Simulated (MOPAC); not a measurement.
# H4NOSi (SMILES [O]N[SiH3]), run twice

Wanted: energy and one-electron properties of H4NOSi, MNDOD (COSMO dichloromethane).

The results are computed with MOPAC 23.2.5.

## Step 1: Starting point

The species is H4NOSi (7 atoms), typed as a doublet with charge 0. SMILES: `[O]N[SiH3]`. 

Bond lengths: O1–N2 1.283 Å, N2–Si3 1.756 Å, N2–H4 1.022 Å, Si3–H5 1.462 Å, Si3–H6 1.460 Å, Si3–H7 1.460 Å. Angles: O1–N2–Si3 120.5°, O1–N2–H4 114.4°, Si3–N2–H4 125.1°, N2–Si3–H5 101.4°, N2–Si3–H6 107.6°, N2–Si3–H7 107.6°, H5–Si3–H6 113.9°, H5–Si3–H7 113.9°, H6–Si3–H7 111.5°.

## Step 2: The input as first written

Contents of run.mop:

```
1SCF UHF BONDS EPS=8.93 HYPERFINE SHIFT=20 ENPART ++
ITRY=92 DENSITY TIGHT MNDOD AUX(PRECISION=6) T=10M THREADS=1
H4NOSi, MNDOD

O     0.000000  0    0.000000  0    0.000000  0   0   0   0
N     1.282719  1    0.000000  0    0.000000  0   1   0   0
Si    1.756317  1  120.461690  1    0.000000  0   2   1   0
H     1.022403  1  114.417940  1 -179.965550  1   2   1   3
H     1.461736  1  101.441250  1   -0.322260  1   3   2   4
H     1.460141  1  113.856060  1 -115.298400  1   3   5   2
H     1.459836  1  111.507480  1  130.596150  1   3   6   5
```

Command:

```bash
$ mopac run.mop
```

run.out:

```text
MOPAC v23.2.5
MNDOD CALCULATION RESULTS

 *  MNDOD      - The MNDOD Hamiltonian to be used
 *  UHF        - UNRESTRICTED HARTREE-FOCK CALCULATION
 *  EPS=8.93   - USE COSMO IMPLICIT SOLVATION MODEL
 *  1SCF       - DO 1 SCF AND THEN STOP
 *  THREADS=1  - MULTI-THREADING NOT USED
 *  SHIFT      - A DAMPING FACTOR OF   20.00 DEFINED
 *  ITRY=      - DO A MAXIMUM OF    92 ITERATIONS FOR SCF
 *  AUX        - OUTPUT AUXILIARY INFORMATION
 *  ENPART     - ENERGY TO BE PARTITIONED INTO COMPONENTS
 *  DENSITY    - FINAL DENSITY MATRIX TO BE PRINTED
 *  BONDS      - FINAL BOND-ORDER MATRIX TO BE PRINTED
 *  HYPERFINE  - HYPERFINE COUPLING CONSTANTS TO BE PRINTED

          UNRECOGNIZED KEY-WORDS: (TIGHT)

          IF THESE ARE DEBUG KEYWORDS, ADD THE KEYWORD "DEBUG".
 *
 *  Errors detected in keywords.  Job stopped here to avoid wasting time.
 *

 *                                                                            *
 *     Error and normal termination messages reported in this calculation     *
 *                                                                            *
 * UNRECOGNIZED KEY-WORDS: (TIGHT)                                            *
 * IF THESE ARE DEBUG KEYWORDS, ADD THE KEYWORD "DEBUG".                      *
 * JOB ENDED NORMALLY                                                         *
 *                                                                            *

 TOTAL JOB TIME:             0.00 SECONDS

 == MOPAC DONE ==
```

Wall time 0.02 s (1 thread of Arm Neoverse N1, shared host).

## Step 3: What went wrong

The program refused the input.

The telling line is `UNRECOGNIZED KEY-WORDS:`. The fault: the input text is malformed or holds a word that the program doesn't know.

## Step 4: The mended input

Changes to run.mop since step 2:

```diff
@@ -1,4 +1,3 @@
-1SCF UHF BONDS EPS=8.93 HYPERFINE SHIFT=20 ENPART ++
-ITRY=92 DENSITY TIGHT MNDOD AUX(PRECISION=6) T=10M THREADS=1
-H4NOSi, MNDOD
+MNDOD 1SCF EPS=8.93 DENSITY HYPERFINE ITRY=70 ENPART SHIFT=20 UHF BONDS AUX(PRECISION=6) THREADS=1
+properties of H4NOSi
```

Command:

```bash
$ mopac run.mop
```

run.out:

```text
MOPAC v23.2.5
MNDOD CALCULATION RESULTS

 *  MNDOD      - The MNDOD Hamiltonian to be used
 *  UHF        - UNRESTRICTED HARTREE-FOCK CALCULATION
 *  EPS=8.93   - USE COSMO IMPLICIT SOLVATION MODEL
 *  1SCF       - DO 1 SCF AND THEN STOP
 *  THREADS=1  - MULTI-THREADING NOT USED
 *  SHIFT      - A DAMPING FACTOR OF   20.00 DEFINED
 *  ITRY=      - DO A MAXIMUM OF    70 ITERATIONS FOR SCF
 *  AUX        - OUTPUT AUXILIARY INFORMATION
 *  ENPART     - ENERGY TO BE PARTITIONED INTO COMPONENTS
 *  DENSITY    - FINAL DENSITY MATRIX TO BE PRINTED
 *  BONDS      - FINAL BOND-ORDER MATRIX TO BE PRINTED
 *  HYPERFINE  - HYPERFINE COUPLING CONSTANTS TO BE PRINTED
MNDOD 1SCF EPS=8.93 DENSITY HYPERFINE ITRY=70 ENPART SHIFT=20 UHF BONDS AUX(PRECISION=6) THREADS=1
 properties of H4NOSi

[... 39 lines left out ...]
          FINAL HEAT OF FORMATION =         10.83018 KCAL/MOL =      45.31347 KJ/MOL
[... 2 lines left out ...]
          DIELECTRIC ENERGY       =         -0.22337 EV
[... 8 lines left out ...]
          MOLECULAR WEIGHT        =         62.1232         POINT GROUP:  Cs
[... 48 lines left out ...]
              NET ATOMIC CHARGES AND DIPOLE CONTRIBUTIONS
[... 9 lines left out ...]
 DIPOLE           X         Y         Z       TOTAL
[... 90 lines left out ...]
            For more detail of energy partitioning, add keyword 'LARGE'

                    Total contribution from hydrogen bonds:         0.000 disp.:    0.000 Tot:     0.000 kcal/mol

***  SUMMARY OF ENERGY PARTITION  ***
 ---------------------------------------
     ONE-CENTER TERMS

 ELECTRON-NUCLEAR  (ONE-ELECTRON)         -990.2248 EV
 ELECTRON-ELECTRON (TWO-ELECTRON)          398.2742 EV

 TOTAL OF ONE-CENTER TERMS                -591.9506 EV
 ---------------------------------------
     TWO-CENTER TERMS

 RESONANCE ENERGY                          -76.7923 EV
 EXCHANGE ENERGY                           -31.2101 EV

 EXCHANGE + RESONANCE ENERGY:             -108.0024 EV

 ELECTRON-ELECTRON REPULSION               873.9903 EV
 ELECTRON-NUCLEAR ATTRACTION             -1784.6262 EV
 NUCLEAR-NUCLEAR REPULSION                 940.1901 EV

 TOTAL ELECTROSTATIC INTERACTION            29.5542 EV

 GRAND TOTAL OF TWO-CENTER TERMS           -78.4481 EV
 ---------------------------------------
 ETOT (EONE + ETWO)                       -670.3988 EV

 *                    *
 * JOB ENDED NORMALLY *
 *                    *

 TOTAL JOB TIME:             0.04 SECONDS

 == MOPAC DONE ==
```

Wall time 0.04 s (1 thread of Arm Neoverse N1, shared host).

## Step 5: What came out

At MNDOD (COSMO dichloromethane):

| quantity | value |
| --- | --- |
| dipole moment | 2.54 D |
| HOMO energy (highest over α and β) | -10.84 eV |
| LUMO energy (lowest over α and β) | 0.19 eV |
| heat of formation | 10.8 kcal/mol |
| ⟨S²⟩ | 0.751 |
